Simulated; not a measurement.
input.yaml

```yaml
crystal:
  lattice:
    - [-2.0134011905, 2.0174597, 1.628841672]
    - [2.0174597, -2.0134011905, 1.628841672]
    - [2.0112172731, 2.0112172731, -1.6239220766]
  atoms:
    - { symbol: Pa, position: [0.0, 0.0, 0.0] }
hamiltonian:
  xc: pbesol
  pseudopotentials:
    kind: paw
    paw:
      Pa: "pseudopotentials/Pa.paw"
basis:
  ecutwfc: 420
  fft_grid_basis: typed
kpoints:
  mp_grid: { grid: [20, 20, 18], shift: [0, 0, 0] }
magnetization:
  spin_polarized: false
scf:
  occupations: { method: fermi_dirac, width: 0.1 }
```

and its output:

```
Warning: the record states the generating functional pbe (its physics header spells it `PBE`), which answers neither for hamiltonian.xc's functional nor for the pbesol family's — results may be inconsistent (PPs are generated against a specific XC)
band count auto-derived: 16 (N_el = 13.0; filled up to band 7; 11 by the electrons, moments and atoms)
Engine: dft, aarch64-unknown-linux-gnu
Pseudopotentials: kind: paw
Pseudopotential: Pa, paw, valence charge 13, recommended cutoff 420 eV (normal) 
Functional definition: PBEsol
  exchange = pbesol_x
  correlation = pbesol_c
Crystal: 1 atoms, lattice volume = 26.436 Å³
Basis set: ecut = 420 eV, 529 PW (Γ)
Bands: 16, of which v1, the nominal top of the filled ones, is band 7 counted from 1 (6 counted from 0)
Symmetry: 4 space group operations
Space group: C2/m (ITA 12), of the structure as read, at distance tolerance 3.0e-5 Å
k-points: 1902 of 7200
Non-local potential: Pa, projectors of the file, l = 0: 3, l = 1: 2, l = 2: 2, l = 3: 3
PAW form: soft (Blöchl's): semilocal exchange-correlation on the pseudo side does not see the compensation charge
PAW frozen core: Pa, regenerated for the run's functional, and the local potential with it (the file was generated under x = pbe(κ = 0.804, μ = 0.2195149727645171), c = pbe(β = 0.06672455060314922))
PAW one-centre angular grid: Pa, 590 points (default); XC on 64 Gauss nodes
Initial density: superposition of atomic densities (neutral atoms: chi_scale 0, normalization atom), corrected by the library's trained network
Initial wavefunctions: pseudopotential atomic-orbital guess
Functional: x = pbesol(κ = 0.804, μ = 0.12345679012345678), c = pbesol(β = 0.046)
SCF iter   1: F=—  HF=-13466.819749 eV  |F-HF|=—  |Δ(HF+E_count)|=         —  Δρ=1.03e-2  dr2=7.12e-3  ethr=1.77e-3  ⟨swp⟩=5.7  Hψ=171819  notcnv=0
SCF iter   2: F=—  HF=-13466.821773 eV  |F-HF|=—  |Δ(HF+E_count)|=   2.02e-3  Δρ=5.86e-3  dr2=2.38e-3  ethr=5.48e-5  ⟨swp⟩=1.0  Hψ=45954  notcnv=0
SCF iter   3: F=—  HF=-13466.822784 eV  |F-HF|=—  |Δ(HF+E_count)|=   1.01e-3  Δρ=3.95e-4  dr2=2.69e-5  ethr=1.83e-5  ⟨swp⟩=1.0  Hψ=30447  notcnv=0
SCF iter   4: F=—  HF=-13466.822775 eV  |F-HF|=—  |Δ(HF+E_count)|=   9.30e-6  Δρ=1.14e-4  dr2=2.48e-6  ethr=2.07e-7  ⟨swp⟩=2.1  Hψ=42442  notcnv=0
iter 5 did not close the SCF: its close was put off for the readings that it lacked (scf_convergence_deferred on its scf_iter line)
SCF iter   5: F=-13466.822774 eV  HF=-13466.822774 eV  |F-HF|=1.05e-8  |Δ(HF+E_count)|=   6.28e-7  Δρ=1.95e-5  dr2=4.86e-8  ethr=1.91e-8  ⟨swp⟩=1.5  Hψ=33591  notcnv=0
SCF iter   6: F=-13466.822774 eV  HF=-13466.822774 eV  |F-HF|=1.20e-9  |Δ(HF+E_count)|=   1.08e-8  Δρ=5.02e-6  dr2=3.20e-9  ethr=3.74e-10  ⟨swp⟩=1.0  Hψ=76417  notcnv=0
SCF 1 converged in 6 iterations: F = -13466.822774 eV  dr2 = 3.20e-9
SCF converged after 6 iterations
Free energy (F): -13466.822774 eV
Harris-Foulkes:  -13466.822774 eV  (|F-HF|=1.20e-9)
Internal energy: -13466.737952 eV  (E = F + TS)
E sigma→0 (E₀):  -13466.780363 eV
Entropy (-TS):   -0.084822 eV (-84.822 meV/atom)
Fermi energy:    18.698792 eV
--- Per-component energies (eV) ---
  E_band       = 44.559894
  E_kinetic    = 249.332775
  E_local      = -315.991437  (includes V_loc(G=0)·N_el)
  E_nonlocal   = 191.539980
  E_hartree    = 100.483653
  E_xc         = -234.319323
  E_vxc        = -179.316193  (∫ρ·V_xc dr)
  E_paw        = -12280.450528  (= ΣΔE_a)
  E_vpaw       = -101.973191  (= ΣTr[D̂ρ^β])
  E_aug_tail   = 0.000004  (compensation charges beyond the density's cutoff)
  E_ewald      = -1177.490839
  E_core_change = 0.157762  (= ΣΔE_core)
  E_smearing   = -0.084822  (= −TS)
  E_closure    = 0.000000  (closes the sum)
  Σ components = -13466.822774   (vs F -13466.822774, Δ=0.00e0)
```

Run time: the run behind this took 13 s of wall time on 4 threads (processor not recorded). The program was a development build.
